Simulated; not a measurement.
A run for the program: R-r2SCAN/def2-TZVPPD on C2H6O (a complex), monomers drawn apart or pushed together. Files ending in .json are basis or fitting sets from the Basis Set Exchange.

Input:
```yaml
crystal:
  periodic: [false, false, false]
  atoms:
    - {symbol: O, position_ang: [0.13675347, 0.07344211, -0.50661807]}
    - {symbol: H, position_ang: [-0.67679926, 0.52212721, -0.75763626]}
    - {symbol: H, position_ang: [0.11647602, 0.04017528, 0.45891257]}
    - {symbol: C, position_ang: [-0.36929775, -0.64271617, 4.79230936]}
    - {symbol: C, position_ang: [0.25902865, 0.52467312, 4.84251304]}
    - {symbol: H, position_ang: [-1.44878787, -0.71155762, 4.85412457]}
    - {symbol: H, position_ang: [0.17048583, -1.57652455, 4.69125493]}
    - {symbol: H, position_ang: [1.33864651, 0.59388137, 4.78469255]}
    - {symbol: H, position_ang: [-0.28109309, 1.45798635, 4.94729784]}
basis:
  gaussian:
    orbitals: def2-TZVPPD.json
hamiltonian:
  xc: {name: r2SCAN}
scf: {lower_state_search: off}
```

Output:

```
WARN dft: RAYON_NUM_THREADS=1 ignored (pool sized by the plan → 1); use --threads N
Functional definition: r2SCAN
these checks for a lower state are left out or cut short: stability, starts, cluster_reference, orbital_swaps, neighbouring_geometries, increment
integrals: 0.07 GiB planned
886 factors; their error is unknown
mean field: 0.74 GiB planned
mean field evaluation 1: about -4206.2881 eV, gradient 7.5e1 eV
mean field evaluation 2: about -4188.2648 eV, gradient 1.2e2 eV
mean field evaluation 4: about -4217.3939 eV, gradient 6.3e0 eV
mean field evaluation 8: about -4217.4874 eV, gradient 2.1e-2 eV
mean field evaluation 16: about -4217.4582 eV, gradient 2.9e-5 eV
mean field -4217.45824333 eV, -154.9887317467 hartree, gradient 1.8e-6 eV, S^2 0.000000; 0 other end points of the search recorded, 0 dependent functions left out
reference -4217.45826234 eV, -154.9887324450 hartree; 13, 13 occupied and 203, 203 virtual orbitals, 886 factors
Total energy: -4217.45826234 eV, -154.9887324450 hartree
Checks for a lower state left out: stability, starts, cluster_reference, orbital_swaps, neighbouring_geometries, increment
```

The calculation finished and met its thresholds.

Cost: around 2.4 core-seconds (rough).
